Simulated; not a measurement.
# Nudged elastic band run: C₂H₃NO

input.yaml

```yaml
crystal:
  periodic: [false, false, false]
  atoms:
    - { symbol: "N", position_ang: [-0.61415, 0.924172, -0.266172] }
    - { symbol: C, position_ang: [0.52958, 0.209269, 0.227309] }
    - { symbol: C, position_ang: [0.537024, -1.126413, 0.206629] }
    - { symbol: O, position_ang: [0.474642, -2.302577, 0.156496] }
    - { symbol: H, position_ang: [-0.802348, 0.749125, -1.259942] }
    - { symbol: H, position_ang: [-1.471334, 0.731481, 0.264742] }
    - { symbol: H, position_ang: [1.407686, 0.746943, 0.625237] }
basis:
  gaussian: { orbitals: def2-SVP }
hamiltonian:
  xc: pbe
  dispersion: d4
neb:
  order_check: false
  images: 5
  f_tol: 0.03
  max_iterations: 60
  initial_path: idpp
  final_atoms:
    - { symbol: "N", position_ang: [-0.61559224, 0.92353966, -0.26246545] }
    - { symbol: C, position_ang: [0.52959585, 0.20962773, 0.2289859] }
    - { symbol: C, position_ang: [0.53830196, -1.12607025, 0.20395717] }
    - { symbol: O, position_ang: [0.47481168, -2.30208182, 0.15189436] }
    - { symbol: H, position_ang: [-1.47490116, 0.71956557, 0.26054572] }
    - { symbol: H, position_ang: [-0.79653662, 0.75947916, -1.25937493] }
    - { symbol: H, position_ang: [1.40542053, 0.74793996, 0.63075623] }
```

Command:

```bash
$ dft run input.yaml --threads 1 --pin off --max-ram 2048MiB --backend cpu --events-out ev --progress --plain --runs-dir out
```

Output, in part (warnings, iteration lines, the closing report on the highest movable image, with atoms numbered from 0):

```
NEB end point (image 0): max|allowed force component| = 4.069e-3 eV/Å (the criterion of neb.relax_end_points is 1.000e-2)
NEB end point (image 6): max|allowed force component| = 5.551e-3 eV/Å (the criterion of neb.relax_end_points is 1.000e-2)
NEB iter   1: max|band force component| = 1.397e0 eV/Å  barrier→ = 0.6140 eV  barrier← = 0.6140 eV  Δτ_max = 0.0956 Å  (195 SCF iters)
NEB iter   2: max|band force component| = 7.415e-1 eV/Å  barrier→ = 0.4422 eV  barrier← = 0.4422 eV  Δτ_max = 0.1866 Å  (151 SCF iters)
NEB iter   3: max|band force component| = 4.068e-1 eV/Å  barrier→ = 0.3197 eV  barrier← = 0.3197 eV  CI = image 3  Δτ_max = 0.0577 Å  (168 SCF iters)
NEB iter   4: max|band force component| = 3.520e-1 eV/Å  barrier→ = 0.3047 eV  barrier← = 0.3047 eV  CI = image 3  Δτ_max = 0.0609 Å  (152 SCF iters)
NEB iter   5: max|band force component| = 2.043e-1 eV/Å  barrier→ = 0.2967 eV  barrier← = 0.2967 eV  CI = image 3  Δτ_max = 0.0301 Å  (153 SCF iters)
NEB iter   6: max|band force component| = 1.979e-1 eV/Å  barrier→ = 0.2966 eV  barrier← = 0.2966 eV  CI = image 3  Δτ_max = 0.0121 Å  (159 SCF iters)
NEB iter   7: max|band force component| = 3.999e-2 eV/Å  barrier→ = 0.2966 eV  barrier← = 0.2966 eV  CI = image 3  Δτ_max = 0.0061 Å  (164 SCF iters)
NEB iter   8: max|band force component| = 2.067e-2 eV/Å  barrier→ = 0.2965 eV  barrier← = 0.2965 eV  CI = image 3  Δτ_max = 0.0000 Å  (299 SCF iters)
Total energy: -5647.51359097 eV, -207.5422964458 hartree
Atom 0 at    -0.875221     0.656556    -0.125473 Å, force    -0.010953     0.006127    -0.024721 eV/Å
Atom 1 at     0.337129     0.065387     0.259764 Å, force     0.014476    -0.017145     0.007363 eV/Å
Atom 2 at     0.890451    -1.068267    -0.169069 Å, force     0.006082     0.000205    -0.007022 eV/Å
Atom 3 at     1.420478    -2.074061    -0.520376 Å, force    -0.007839     0.008059     0.005235 eV/Å
Atom 4 at    -1.489110     0.225783    -0.806192 Å, force    -0.001831    -0.001963     0.008214 eV/Å
Atom 5 at    -1.155959     1.532509     0.295094 Å, force     0.000450     0.002033     0.006638 eV/Å
Atom 6 at     0.933332     0.594092     1.020551 Å, force    -0.000385     0.002685     0.004292 eV/Å
Dipole moment:    -0.357582     0.460154     0.091446 e Å
```

It converged. A vibrational analysis at the climbing image gives 2 clearly imaginary modes (641i, 325i cm⁻¹): a point of higher order, so a lower path passes nearby.

Final band (atoms are numbered from 1 in the order of the input):

| image | path coordinate (Å) | energy (kJ/mol) | height of N1 over the plane of its neighbours (Å) |
| --- | --- | --- | --- |
| 0 | 0.00 | 0.0 | 0.34 |
| 1 | 0.63 | 1.9 | 0.35 |
| 2 | 1.25 | 7.6 | 0.37 |
| 3 | 1.88 | 28.6 | 0.00 |
| 4 | 2.50 | 7.4 | -0.37 |
| 5 | 3.12 | 1.9 | -0.35 |
| 6 | 3.74 | 0.0 | -0.34 |

Time of the run: 36 s on 1 CPU thread of a shared host.
